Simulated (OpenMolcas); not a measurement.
**C3H2Cl+ (SMILES Clc1c[cH+]1) at 6 levels**

Wanted: a comparison of 6 runs (HF/STO-3G, HF/3-21G, B3LYP/6-31G*, PBE0/def2-SVP, SVWN5/def2-SVP) of C3H2Cl+. 

The results are computed with OpenMolcas 26.06.

3 further runs of the same task are left out: 1 that didn't finish, 2 set aside as unsound or not needed.

### 1 The molecule

The species is C3H2Cl+ (6 atoms), meant as a singlet with charge +1. SMILES: `Clc1c[cH+]1`. The shape is that of a GFN2-xTB optimisation.

Bond lengths: Cl1–C2 1.604 Å, C2–C3 1.404 Å, C2–C4 1.404 Å, C3–C4 1.365 Å, C3–H5 1.073 Å, C4–H6 1.073 Å. Angles: Cl1–C2–C3 151.0°, Cl1–C2–C4 150.9°, C3–C2–C4 58.2°, C2–C3–C4 60.9°, C2–C4–C3 60.9°, C2–C3–H5 149.8°, C4–C3–H5 149.3°, C2–C4–H6 150.0°, C3–C4–H6 149.1°.

### 2 Energy and forces at HF/STO-3G (run 1)

Contents of run.input:

```
>>> EXPORT MOLCAS_PRINT=2

&GATEWAY
 BasLib=$CurrDir
 Coord
 6
 bohr
 Cl    -3.23589143     0.44363211     2.97510922
 C     -1.01637030     0.13808229     0.93358140
 C      1.09691043    -1.15226050    -0.02040904
 C      0.26682933     0.96549887    -1.23658008
 H      2.41748884    -2.68507406     0.10590025
 H      0.47103313     2.29012130    -2.75760174
 Basis=STO-3G
 Group=NoSym

&SEWARD

&SCF
 Charge=1
 Thresholds=1e-10 1e-07 1e-07 1e-05
 PrOrbitals=1 1

&ALASKA
```

The basis set STO-3G is read from a file made from the Basis Set Exchange's data (not shown).

Launch:

```sh
$ export MOLCAS_MEM=1860
$ pymolcas run.input > run.log
```

The program printed:

```text
--- Start Module: gateway ---
[...]
--- Stop Module: gateway /rc=_RC_ALL_IS_WELL_ ---
[...]
      Basis functions           26
[...]
--- Start Module: scf ---
[...]
       Convergence after  15 Iterations
[...]
::    Total SCF energy                               -567.5936636693
[...]
      Total spin, S                                     0.0000000000
[...]
      Total electronic charge=   36.000000
      Total            charge=    1.000000
[...]
      Dipole Moment (debye):
      Origin of the operator (angstrom)=   -0.7691    0.1054    0.7068
                   X=  4.0067E+00               Y= -5.4974E-01               Z= -3.6825E+00           Total=  5.4696E+00
      Center of Charge (angstrom)
[...]
--- Stop Module: scf /rc=_RC_ALL_IS_WELL_ ---
--- Start Module: alaska ---
[...]
 *              Molecular gradients               *
 **************************************************
  Irreducible representation: a
 ------------------------------------------------------------------------------------------
                              X                       Y                       Z
 ------------------------------------------------------------------------------------------
  CL1               6.86501628694565E-02   -9.39415052679160E-03   -6.31572960610232E-02
  C2               -9.71880901508539E-02    1.31690342759568E-02    8.95562813289363E-02
  C3                2.81468797716631E-02   -1.87190545604778E-02   -1.13640316001653E-02
  C4                1.54347635913217E-02    1.29132380120280E-02   -2.90243647383193E-02
  H5               -1.36484279129458E-02    1.64780810715084E-02   -1.78640763545818E-03
  H6               -1.39528816869028E-03   -1.44471482722195E-02    1.57758187060333E-02
 ------------------------------------------------------------------------------------------
--- Stop Module: alaska /rc=_RC_ALL_IS_WELL_ ---
[...]
```

Run time: 1.3 s. Hardware: 1 thread of Intel Xeon 6975P-C (Granite Rapids), shared host; peak memory 0.37 GiB.

### 3 Energy and forces at HF/3-21G (run 2)

Contents of mol.inp:

```
&GATEWAY
 BASLIB=$CurrDir
 COORD
 6
 angstrom
 Cl      -1.712360       0.234760       1.574360
 C       -0.537840       0.073070       0.494030
 C        0.580460      -0.609750      -0.010800
 C        0.141200       0.510920      -0.654370
 H        1.279280      -1.420880       0.056040
 H        0.249260       1.211880      -1.459260
 BASIS=3-21G
 GROUP=NoSym

&SEWARD

&SCF
 CHARGE=1
 THRESHOLDS=1e-10 1e-07 1e-07 1e-05
 PRORBITALS=1 1

&ALASKA
```

The basis set 3-21G is read from a file made from the Basis Set Exchange's data (not shown).

Launch:

```sh
$ export MOLCAS_MEM=1860
$ pymolcas mol.inp > mol.log
```

The program printed:

```text
--- Start Module: gateway ---
[...]
--- Stop Module: gateway /rc=_RC_ALL_IS_WELL_ ---
[...]
      Basis functions           44
[...]
--- Start Module: scf ---
[...]
       Convergence after  18 Iterations
[...]
::    Total SCF energy                               -571.0114128552
[...]
      Total spin, S                                     0.0000000000
[...]
      Total electronic charge=   36.000000
      Total            charge=    1.000000
[...]
      Dipole Moment (debye):
      Origin of the operator (angstrom)=   -0.7691    0.1054    0.7068
                   X=  3.8279E+00               Y= -5.2398E-01               Z= -3.5164E+00           Total=  5.2243E+00
      Center of Charge (angstrom)
[...]
--- Stop Module: scf /rc=_RC_ALL_IS_WELL_ ---
--- Start Module: alaska ---
[...]
 *              Molecular gradients               *
 **************************************************
  Irreducible representation: a
 ------------------------------------------------------------------------------------------
                              X                       Y                       Z
 ------------------------------------------------------------------------------------------
  CL1               4.72747403378211E-02   -6.45458551228328E-03   -4.34911216172615E-02
  C2               -8.96960574923071E-02    1.21264470315402E-02    8.26526885030904E-02
  C3                2.32011770771035E-02   -1.53245929789776E-02   -9.56694987965734E-03
  C4                1.27167312529384E-02    1.05661796540426E-02   -2.38762238225272E-02
  H5                5.15337411586092E-03   -5.52536598639275E-03    1.87402611557919E-04
  H6                1.35003470857775E-03    4.61191779206338E-03   -5.90579579518735E-03
 ------------------------------------------------------------------------------------------
--- Stop Module: alaska /rc=_RC_ALL_IS_WELL_ ---
[...]
```

Wall time 1.7 s (1 thread of Intel Xeon 6975P-C (Granite Rapids), shared host); peak memory 0.37 GiB.

Run 3 isn't shown in full; the table further down has it.

### 4 Energy and forces at B3LYP/6-31G(d) (Cartesian functions) (run 4)

Contents of input.xyz:

```xyz
6

Cl    -1.712360     0.234760     1.574360
C     -0.537840     0.073070     0.494030
C      0.580460    -0.609750    -0.010800
C      0.141200     0.510920    -0.654370
H      1.279280    -1.420880     0.056040
H      0.249260     1.211880    -1.459260
```

Contents of job.inp:

```
&gateway
baslib = $CurrDir
coord = input.xyz
basis = 6-31Gs
group = NoSym
&seward
gridinput
Grid=UltraFine
End of Grid
&scf
charge = 1
ksdft = B3LYP
thresholds = 1e-10 1e-07 1e-07 1e-05
prorbitals = 1
&alaska
```

The basis set 6-31G* is read from a file made from the Basis Set Exchange's data (not shown).

Launch:

```sh
$ export MOLCAS_MEM=1860
$ pymolcas job.inp > job.log
```

The program printed:

```text
--- Start Module: gateway ---
[...]
--- Stop Module: gateway /rc=_RC_ALL_IS_WELL_ ---
[...]
      Basis functions           68
[...]
--- Start Module: scf ---
[...]
       Convergence after  16 Iterations
[...]
::    Total KS-DFT energy                            -575.3240725569
[...]
      Total spin, S                                     0.0000000000
[...]
      Total electronic charge=   36.000000
      Total            charge=    1.000000
[...]
      Dipole Moment (debye):
      Origin of the operator (angstrom)=   -0.7691    0.1054    0.7068
                   X=  3.1289E+00               Y= -4.2860E-01               Z= -2.8745E+00           Total=  4.2704E+00
      Center of Charge (angstrom)
[...]
--- Stop Module: scf /rc=_RC_ALL_IS_WELL_ ---
[...]
--- Start Module: alaska ---
[...]
 *              Molecular gradients               *
 **************************************************
  Irreducible representation: a
 ------------------------------------------------------------------------------------------
                              X                       Y                       Z
 ------------------------------------------------------------------------------------------
  CL1               1.83993607945592E-02   -2.48908387482905E-03   -1.69366767519694E-02
  C2               -4.44434721580256E-02    5.94912686069642E-03    4.10058124181932E-02
  C3                2.26156155857495E-02   -1.75153433419926E-02   -6.68650702586615E-03
  C4                1.03697106091460E-02    1.31262727063923E-02   -2.38938484824960E-02
  H5               -5.98319423858396E-03    6.73772386759097E-03   -2.63497818143638E-04
  H6               -9.58020592851550E-04   -5.80869621785318E-03    6.77471766034854E-03
 ------------------------------------------------------------------------------------------
--- Stop Module: alaska /rc=_RC_ALL_IS_WELL_ ---
[...]
```

It took 14 s on 1 thread of Intel Xeon 6975P-C (Granite Rapids), shared host; peak memory 0.41 GiB.

Run 5 isn't shown in full; the table further down has it.

### 5 Energy and gradient at SVWN5/def2-SVP (run 6)

Contents of mol.inp:

```
>>> EXPORT MOLCAS_PRINT=2

&gateway
 baslib=$CurrDir
 coord
 6
 angstrom
 Cl      -1.712360       0.234760       1.574360
 C       -0.537840       0.073070       0.494030
 C        0.580460      -0.609750      -0.010800
 C        0.141200       0.510920      -0.654370
 H        1.279280      -1.420880       0.056040
 H        0.249260       1.211880      -1.459260
 basis=def2-SVP
 group=NoSym

&seward
 gridinput
 Grid=UltraFine
 End of Grid

&scf
 charge=1
 ksdft=SVWN5
 thresholds=1e-10 1e-07 1e-07 1e-05
 prorbitals=1 1

&alaska
```

The basis set def2-SVP is read from a file made from the Basis Set Exchange's data (not shown).

Launch:

```sh
$ export MOLCAS_MEM=1860
$ pymolcas mol.inp > mol.log
```

The program printed:

```text
--- Start Module: gateway ---
[...]
--- Stop Module: gateway /rc=_RC_ALL_IS_WELL_ ---
[...]
      Basis functions           70
[...]
--- Start Module: scf ---
[...]
       Convergence after  20 Iterations
[...]
::    Total KS-DFT energy                            -572.5486666177
[...]
      Total spin, S                                     0.0000000000
[...]
      Total electronic charge=   36.000000
      Total            charge=    1.000000
[...]
      Dipole Moment (debye):
      Origin of the operator (angstrom)=   -0.7691    0.1054    0.7068
                   X=  2.9386E+00               Y= -4.0258E-01               Z= -2.6994E+00           Total=  4.0105E+00
      Center of Charge (angstrom)
[...]
--- Stop Module: scf /rc=_RC_ALL_IS_WELL_ ---
[...]
--- Start Module: alaska ---
[...]
 *              Molecular gradients               *
 **************************************************
  Irreducible representation: a
 ------------------------------------------------------------------------------------------
                              X                       Y                       Z
 ------------------------------------------------------------------------------------------
  CL1               7.21774967403732E-03   -9.49822443495840E-04   -6.65360633738565E-03
  C2               -2.93794952735692E-02    3.88371130160861E-03    2.71501801593388E-02
  C3                2.95225596708004E-02   -2.58082508876587E-02   -5.74103059015385E-03
  C4                1.12372911559451E-02    2.03463782781261E-02   -3.19198381988350E-02
  H5               -1.58210346338228E-02    1.78074030565694E-02   -8.61271505240097E-04
  H6               -2.77707059321730E-03   -1.52794193051187E-02    1.80255664722400E-02
 ------------------------------------------------------------------------------------------
--- Stop Module: alaska /rc=_RC_ALL_IS_WELL_ ---
[...]
```

It took 10 s on 1 thread of Intel Xeon 6975P-C (Granite Rapids), shared host; peak memory 0.41 GiB.

### 6 The series

| run | level | integration grid | Cartesian functions | energy (Eh) | HOMO energy (eV) | LUMO energy (eV) | HOMO–LUMO gap (eV) | wall time |
| --- | --- | --- | --- | --- | --- | --- | --- | --- |
| 1 | HF/STO-3G | – | no | -567.593664 | -17.98 | -1.69 | 16.29 | 1.3 s |
| 2 | HF/3-21G | – | no | -571.011413 | -18.51 | -3.54 | 14.98 | 1.7 s |
| 3 | B3LYP/6-31G* (spherical functions) | UltraFine | no | -575.318515 | -14.72 | -7.74 | 6.99 | 13 s |
| 4 | B3LYP/6-31G* (Cartesian functions) | UltraFine | yes | -575.324073 | -14.72 | -7.74 | 6.99 | 14 s |
| 5 | PBE0/def2-SVP | UltraFine | no | -574.807949 | -15.10 | -7.71 | 7.39 | 14 s |
| 6 | SVWN5/def2-SVP | UltraFine | no | -572.548667 | -13.77 | -9.03 | 4.74 | 10 s |

### 7 Summary of results

| quantity | value |
| --- | --- |
| run 6: total energy | -572.54867 Eh |
| run 6: HOMO energy | -13.77 eV |
| run 6: LUMO energy | -9.03 eV |
| run 6: HOMO–LUMO gap | 4.74 eV |
| run 6: largest force on an atom | 2.067 eV/Å |

The HOMO–LUMO gap runs from 4.74 eV (SVWN5/def2-SVP) to 16.29 eV (HF/STO-3G). The two ends differ in method and basis. Totals of different functionals can't be ranked against each other. In run 1 the basis is minimal, so the values are rough. All runs together took 53 s, the longest 14 s.
